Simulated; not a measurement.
## How the elastic constant C12 of cubic perovskite BaSnO3 moves with the method

No measured value is used here.

```json
[
 {"level (code)": "LDA", "value (GPa)": "93.2", "cell (Å³/atom)": "13.61"},
 {"level (code)": "PBE", "value (GPa)": "76.3", "cell (Å³/atom)": "14.56"},
 {"level (code)": "PBEsol", "value (GPa)": "84.8", "cell (Å³/atom)": "14.01"},
 {"level (code)": "r²SCAN", "value (GPa)": "91.4", "cell (Å³/atom)": "14.10"},
 {"level (code)": "PBE0", "value (GPa)": "94.2", "cell (Å³/atom)": "13.99"}
]
```

Each level is taken at its own relaxed cell. Cutoffs differ between the levels. The program's density-functional and Hartree–Fock values are scalar-relativistic unless marked +SOC, with PAW data made under PBE.

The program is a first-principles code.
